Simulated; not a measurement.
## Worked example: ideal-gas entropy of C2HF3 (trifluoroethylene)

A singlet with charge 0, relaxed at HF/6-31G* (Cartesian functions):

```xyz
6

F    -0.8783   -0.7706    1.3004
C    -0.3483    0.1838    0.5460
C     0.3386   -0.1198   -0.5202
F     0.5728   -1.3234   -0.9470
F     0.8790    0.7791   -1.2938
H    -0.5217    1.1869    0.8684
```

Harmonic wavenumbers in cm⁻¹: 250, 344, 525, 656, 678, 914, 1033, 1281, 1416, 1532, 2042, 3477.

Masses in u: F 18.998, C 12.011, H 1.008. Take T = 298.15 K, p = 1 bar, R = 8.3145 J/(mol K), kT/hc = 207.22 cm⁻¹, rigid rotor and harmonic oscillator.

Problem. Work out S° at 298 K.

Solution. 
1. Translation (Sackur–Tetrode): S = R[3/2 ln M + 5/2 ln T − 1.1517] with M = 82.024 gives 163.8 J/(mol K).
2. Rotation: principal moments 46.282, 127.902, 174.184 u Å² give A, B, C = 0.3642, 0.1318, 0.0968 cm⁻¹; the symmetry number is σ = 1; q = (√π/σ)√((kT/hc)³/ABC) = 77563; S = R(ln q + 3/2) = 106.1.
3. Vibration: with u = ν̃/207.22, each mode gives R[u/(eᵘ − 1) − ln(1 − e⁻ᵘ)]; the sum is 18.8, most from 250 cm⁻¹ (7.2), 344 cm⁻¹ (5.0), 525 cm⁻¹ (2.5).
4. Electronic: R ln 1 = 0.0, from the spin multiplicity alone.
5. Sum: 163.8 + 106.1 + 18.8 + 0.0 = 288.7 J/(mol K).

No measured value is set beside it here. Where a soft mode is a torsion, a harmonic oscillator describes it poorly.

The run behind this (6 atoms in its input) needed 31 s on one thread of Arm Neoverse V1. The command was `dft run job.yaml --threads 1 --pin off --max-ram 3480MiB --events-out events.jsonl --progress --plain --runs-dir runs`. The host was shared with other jobs. The program was a development build.
